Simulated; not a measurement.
Input file:

```yaml
crystal:
  periodic: [false, false, false]
  atoms:
    - {symbol: O, position_ang: [-1.205560, -0.030281, 0.000000]}
    - {symbol: H, position_ang: [-1.454869, 0.896295, 0.000000]}
    - {symbol: H, position_ang: [-0.068560, -0.030281, 0.000000]}
    - {symbol: B, position_ang: [1.543440, -0.030281, 0.000000]}
    - {symbol: H, position_ang: [2.052514, -0.030281, 1.077008]}
    - {symbol: H, position_ang: [2.052513, -0.030281, -1.077009]}
basis:
  gaussian: {orbitals: cc-pVDZ}
magnetization: {spin_polarized: false, initial_magnetization: 1}
hamiltonian: {xc: {name: PBE0}}
correlation: {method: bccd, electrons: outside_noble_gas}
scf: {lower_state_search: off}
```

```sh
$ dft run in.yaml --threads 1 --pin off --events-out ev --progress --plain --max-ram 2393MiB
```

The program prints:

```
these checks for a lower state are left out or cut short: stability, starts, cluster_reference, orbital_swaps, neighbouring_geometries, increment
433 factors; integrals over basis functions are off by at most 1.4e-3 eV
mean field evaluation 1: about -2777.7679 eV, gradient 4.3e1 eV
mean field evaluation 2: about -2777.8785 eV, gradient 4.3e1 eV
mean field evaluation 4: about -2779.2702 eV, gradient 2.4e1 eV
mean field evaluation 8: about -2781.4428 eV, gradient 6.8e-1 eV
mean field evaluation 16: about -2781.4450 eV, gradient 1.0e-3 eV
mean field -2781.44500018 eV, -102.2162184253 hartree, gradient 7.5e-6 eV, S^2 0.750000; 0 other end points of the search recorded, 0 dependent functions left out
2 core orbitals not correlated: weight in the atoms' cores, before any rotation towards them, 1.000 or more for the frozen orbitals, at most 0.000 for the correlated occupied ones
reference -2768.30869432 eV, -101.7334680892 hartree; 7, 6 occupied and 39, 40 virtual orbitals, 433 factors
second order -8.01515735 eV of doubles, -0.25956597 eV of singles
cycle   1  -8.52849631 eV  change   -2.5e-1 eV  update   7.0e-2
cycle   2  -8.73927366 eV  change   -2.1e-1 eV  update   2.6e-2
cycle   3  -8.82140182 eV  change   -8.2e-2 eV  update   1.0e-2
cycle   4  -8.82593351 eV  change   -4.5e-3 eV  update   3.0e-3
cycle   5  -8.82572745 eV  change    2.1e-4 eV  update   1.2e-3
cycle   6  -8.82571140 eV  change    1.6e-5 eV  update   5.6e-4
cycle   7  -8.82565888 eV  change    5.3e-5 eV  update   3.4e-4
cycle   8  -8.82569040 eV  change   -3.2e-5 eV  update   2.7e-4
cycle   9  -8.82574070 eV  change   -5.0e-5 eV  update   1.9e-4
cycle  10  -8.82568954 eV  change    5.1e-5 eV  update   9.8e-5
cycle  11  -8.82568396 eV  change    5.6e-6 eV  update   4.4e-5
cycle  12  -8.82569798 eV  change   -1.4e-5 eV  update   2.0e-5
cycle  13  -8.82570397 eV  change   -6.0e-6 eV  update   8.9e-6
Total energy: -2777.13439829 eV, -102.0578067280 hartree
Checks for a lower state left out: stability, starts, cluster_reference, orbital_swaps, neighbouring_geometries, increment
```

Ran on 1 thread of Arm Neoverse V2, shared host: 1.7 s wall, 0.15 GiB peak host memory.
